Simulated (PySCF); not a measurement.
The vertical singlet excitations below were computed for one of the candidates. Level of theory: TDDFT CAM-B3LYP/def2-SVPD, vertical, gas phase, core orbitals frozen in the response in PySCF 2.14.0, density-fitted response routines. Geometries: GFN2-xTB, one conformer each.

```json
{"state": "S1", "E (eV)": "5.79", "λ (nm)": "214.2", "f": "0.0000"}
{"state": "S2", "E (eV)": "6.81", "λ (nm)": "182.0", "f": "0.015"}
{"state": "S3", "E (eV)": "7.03", "λ (nm)": "176.3", "f": "0.152"}
{"state": "S4", "E (eV)": "7.52", "λ (nm)": "164.8", "f": "0.0001"}
{"state": "S5", "E (eV)": "7.97", "λ (nm)": "155.5", "f": "0.021"}
{"state": "S6", "E (eV)": "8.11", "λ (nm)": "152.8", "f": "0.026"}
{"state": "S7", "E (eV)": "8.13", "λ (nm)": "152.5", "f": "0.0000"}
{"state": "S8", "E (eV)": "8.54", "λ (nm)": "145.1", "f": "0.0000"}
```

Triplets computed (Tamm–Dancoff): 4.73, 5.23, 5.59 eV.

Orbital energies (eV): HOMO-3 -11.98, HOMO-2 -11.40, HOMO-1 -9.91, HOMO -9.64, LUMO 0.38, LUMO+1 1.30, LUMO+2 1.74.

Question: Which candidate is it?
A. `C1=NN=CO1`
B. `c1ncon1`
C. `COCC#P`

Answer: A. Its S1 lies at 5.79 eV; the nearest of the others has S1 at 6.14 eV. S1 is HOMO→LUMO (98%). Löwdin shares by element: HOMO nitrogen 82%, carbon 15%; LUMO carbon 41%, oxygen 23%, nitrogen 12% or more (atoms not listed hold the other 24%). At the same level the other candidates give, for their lowest levels:
- `c1ncon1`: 6.14 eV (f 0.006); 7.16 eV (f 0.001); 7.21 eV (f 0.121); 7.80 eV (f 0.009); 7.94 eV (f 0.004); T1 4.68 eV; HOMO -10.28, LUMO 0.09 eV
- `COCC#P`: 4.08 eV (f 0.000); 4.59 eV (f 0.000); 4.74 eV (f 0.000); 5.83 eV (f 0.003); 6.30 eV (f 0.005); T1 3.26 eV; HOMO -8.88, LUMO -0.36 eV

Timing: 3 timed runs behind this (TDDFT CAM-B3LYP/def2-SVPD; inputs of 7 to 10 atoms) took 5.8 to 14 s of wall time each, on one thread of Arm Neoverse V2 (where recorded). Some hosts were shared with other jobs, which can slow a run.
